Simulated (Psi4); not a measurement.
# B2PLYP/cc-pVDZ (density fitting, density fitting for correlation, sweep point 1) run of AlH3SO (SMILES [OH][AlH][SH])

Aim: the vertical electron affinity of AlH3SO at B2PLYP/cc-pVDZ (density fitting, density fitting for correlation, sweep point 1), from 2 runs. Input form: a Python script.

The results are computed with Psi4 1.11.

## Step 1: The system as given

The species is AlH3SO (6 atoms), meant as a singlet with charge 0. SMILES: `[OH][AlH][SH]`. The coordinates come from a PBE0-D4/def2-TZVP relaxation. This is one conformer, not always the lowest.

Bond lengths: O1–Al2 1.690 Å, Al2–S3 2.186 Å, O1–H4 0.955 Å, Al2–H5 1.569 Å, S3–H6 1.344 Å. Angles: O1–Al2–S3 122.3°, O1–Al2–H5 118.4°, S3–Al2–H5 119.3°, Al2–O1–H4 126.2°, Al2–S3–H6 94.2°.

## Step 2: The energy at B2PLYP/cc-pVDZ (density fitting, density fitting for correlation, sweep point 1)

Input file alh3os.py:

```python
import psi4

psi4.set_memory(1600000000)
psi4.set_num_threads(1)
psi4.set_output_file('output.dat', False)

geom = psi4.geometry("""
0 1
O     -2.09551730    -1.00363354    -1.67240762
Al     0.50474585     0.73850497    -1.04123909
S      2.32096163     0.72886737     2.66867123
H     -2.95628755    -2.08965915    -0.51721804
H      1.64160508     2.41204643    -3.20894393
H      0.66404976    -0.90706854     3.68364313
units au
symmetry c1
""")

psi4.set_options({
    'basis': 'cc-pVDZ',
    'puream': True,
    'scf_type': 'df',
    'dft_radial_points': 99,
    'dft_spherical_points': 590,
    'num_frozen_docc': 0,
})

e, wfn = psi4.energy("b2plyp", molecule=geom, return_wfn=True)
print(f'total energy {e:.8f} hartree = {e * 27.211386:.5f} eV')
for k, v in sorted(psi4.core.scalar_variables().items()):
    print(f'{k:45s} {v:18.10f}')
```

Command:

```sh
$ python alh3os.py
```

output.dat:

```text
[...]
  Running in c1 symmetry.
[...]
  Nuclear repulsion =  131.686377988683972
[...]
  Multiplicity = 1
[...]
  Nalpha       = 20
  Nbeta        = 20
[...]
    Number of basis functions: 65
[...]
   @DF-RKS iter   1:  -717.11252813918645   -5.38710e-01   9.87508e-03 ADIIS/DIIS
[...]
   @DF-RKS iter   8:  -717.28417168724798   -1.68041e-08   5.27096e-07 DIIS
[...]
    Orbital Energies [Eh]
    ---------------------
    Doubly Occupied:
       1A    -90.157590     2A    -57.094389     3A    -19.725730
       4A     -8.356308     5A     -6.202510     6A     -6.199446
       7A     -6.197009     8A     -4.477176     9A     -2.932972
      10A     -2.930684    11A     -2.928599    12A     -1.119617
      13A     -0.821354    14A     -0.589615    15A     -0.480178
      16A     -0.439902    17A     -0.403485    18A     -0.400472
      19A     -0.353455    20A     -0.318418
[...]
  @DF-RKS Final Energy:  -717.28417168724798
   => Energetics <=
    Nuclear Repulsion Energy =            131.6863779886839723
    One-Electron Energy =               -1255.2027907688852792
    Two-Electron Energy =                 432.0777839267324794
    DFT Exchange-Correlation Energy =     -25.8455428337790245
    Empirical Dispersion Energy =           0.0000000000000000
    VV10 Nonlocal Energy =                  0.0000000000000000
    Total Energy =                       -717.2841716872478628
[...]
 Multipole Moments:
 ------------------------------------------------------------------------------------
     Multipole            Electronic (a.u.)      Nuclear  (a.u.)        Total (a.u.)
 ------------------------------------------------------------------------------------
 L = 1.  Multiply by 2.5417464519 to convert [e a0] to [Debye]
 Dipole X            :          0.8246515           -1.2411211           -0.4164696
 Dipole Y            :          0.5467888           -0.9906190           -0.4438302
 Dipole Z            :          0.2192011            0.1271209            0.3463220
 Magnitude           :                                                    0.7002650
[...]
```

Standard output:

```text
total energy -717.41714463 hartree = -19521.91485 eV
B2PLYP DOUBLE-HYBRID CORRECTION ENERGY             -0.1329729435
B2PLYP TOTAL ENERGY                              -717.4171446308
CURRENT ENERGY                                   -717.4171446308
CURRENT REFERENCE ENERGY                         -717.2841716872
DD SOLVATION ENERGY                                 0.0000000000
DFT FUNCTIONAL TOTAL ENERGY                      -717.2841716872
DFT TOTAL ENERGY                                 -717.4171446308
DFT VV10 ENERGY                                     0.0000000000
DFT XC ENERGY                                     -25.8455428338
DOUBLE-HYBRID CORRECTION ENERGY                    -0.1329729435
GRID ELECTRONS ALPHA                               19.9999997341
GRID ELECTRONS BETA                                19.9999997341
GRID ELECTRONS TOTAL                               39.9999994681
NUCLEAR REPULSION ENERGY                          131.6863779887
ONE-ELECTRON ENERGY                             -1255.2027907689
PCM POLARIZATION ENERGY                             0.0000000000
PE ENERGY                                           0.0000000000
SCF ITERATION ENERGY                             -717.2841716872
SCF ITERATIONS                                      8.0000000000
SCF TOTAL ENERGY                                 -717.2841716872
TWO-ELECTRON ENERGY                               432.0777839267
XC GRID RADIAL POINTS                              99.0000000000
XC GRID SPHERICAL POINTS                          590.0000000000
XC GRID TOTAL POINTS                           334698.0000000000
```

It took 7.8 s on 1 thread of Intel Xeon 6975P-C (Granite Rapids), shared host; peak memory 0.83 GiB.

## Step 3: The doublet anion

Input file alh3os.py:

```python
import psi4

psi4.set_memory(1600000000)
psi4.set_num_threads(1)
psi4.core.set_output_file('alh3os.out', False)

mol = psi4.geometry("""
-1 2
O     -2.09551730    -1.00363354    -1.67240762
Al     0.50474585     0.73850497    -1.04123909
S      2.32096163     0.72886737     2.66867123
H     -2.95628755    -2.08965915    -0.51721804
H      1.64160508     2.41204643    -3.20894393
H      0.66404976    -0.90706854     3.68364313
units bohr
symmetry c1
""")

psi4.set_options({
    'reference': 'uks',
    'puream': True,
    'scf_type': 'df',
    'dft_radial_points': 99,
    'dft_spherical_points': 590,
    'num_frozen_docc': 0,
    'maxiter': 100,
})

E = psi4.energy("b2plyp/cc-pVDZ")
print(f'total energy {E:.8f} hartree = {E * 27.211386:.5f} eV')
```

Command:

```sh
$ python alh3os.py
```

alh3os.out:

```text
[...]
  Running in c1 symmetry.
[...]
  Nuclear repulsion =  131.686377988683972
[...]
  Multiplicity = 2
[...]
  Nalpha       = 21
  Nbeta        = 20
[...]
    Number of basis functions: 65
[...]
   @DF-UKS iter   1:  -717.00589881664041   -4.32080e-01   1.06854e-02 DIIS/ADIIS
[...]
   @DF-UKS iter  10:  -717.22714675873294   -1.10871e-08   3.35454e-07 DIIS
[...]
   @S^2 Observed:                7.564490262E-01
[...]
    Orbital Energies [Eh]
    ---------------------
    Alpha Occupied:
       1A    -89.957455     2A    -56.849618     3A    -19.513078
       4A     -8.156348     5A     -6.003210     6A     -5.999321
       7A     -5.997396     8A     -4.234791     9A     -2.690761
      10A     -2.689275    11A     -2.687178    12A     -0.915358
      13A     -0.626813    14A     -0.382700    15A     -0.285187
      16A     -0.239971    17A     -0.209473    18A     -0.193646
      19A     -0.151181    20A     -0.132233    21A      0.094174
    Alpha Virtual:
      22A      0.219550    23A      0.244829    24A      0.278537
      25A      0.319596    26A      0.346449    27A      0.420360
[...]
  @DF-UKS Final Energy:  -717.22714675873294
   => Energetics <=
    Nuclear Repulsion Energy =            131.6863779886839723
    One-Electron Energy =               -1263.6168420024093848
    Two-Electron Energy =                 440.6546376661962654
    DFT Exchange-Correlation Energy =     -25.9513204112038274
    Empirical Dispersion Energy =           0.0000000000000000
    VV10 Nonlocal Energy =                  0.0000000000000000
    Total Energy =                       -717.2271467587329425
[...]
 Multipole Moments:
 ------------------------------------------------------------------------------------
     Multipole            Electronic (a.u.)      Nuclear  (a.u.)        Total (a.u.)
 ------------------------------------------------------------------------------------
 L = 1.  Multiply by 2.5417464519 to convert [e a0] to [Debye]
 Dipole X            :          0.8081744           -1.2411211           -0.4329467
 Dipole Y            :          0.1226338           -0.9906190           -0.8679852
 Dipole Z            :          1.2826629            0.1271209            1.4097838
 Magnitude           :                                                    1.7112368
[...]
```

On the terminal:

```text
total energy -717.36215738 hartree = -19520.41857 eV
```

It took 9.9 s on 1 thread of Intel Xeon 6975P-C (Granite Rapids), shared host; peak memory 0.83 GiB.

## Step 4: Summary of results

Level: B2PLYP/cc-pVDZ (density fitting, density fitting for correlation, sweep point 1).

| quantity | value |
| --- | --- |
| singlet AlH3SO: total energy | -717.41714 Eh |
| singlet AlH3SO: HOMO energy (SCF part's orbitals) | -8.66 eV |
| singlet AlH3SO: LUMO energy (SCF part's orbitals) | 0.59 eV |
| singlet AlH3SO: HOMO–LUMO gap (SCF part's orbitals) | 9.26 eV |
| doublet anion: total energy | -717.36216 Eh |
| doublet anion: HOMO energy (SCF part's orbitals) (highest over α and β) | 2.56 eV |
| doublet anion: LUMO energy (SCF part's orbitals) (lowest over α and β) | 5.97 eV |
| doublet anion: ⟨S²⟩ | 0.756 |
| vertical electron affinity (to the doublet anion) | -1.496 eV |

**Reading.** The anion lies 1.50 eV (35 kcal/mol) above the neutral: the electron isn't bound at this level, and such a value depends on the basis. Without diffuse functions anions come out too high. The HOMO (doublet anion) lies at positive energy, 2.56 eV; only total energies tell whether the electron is bound.
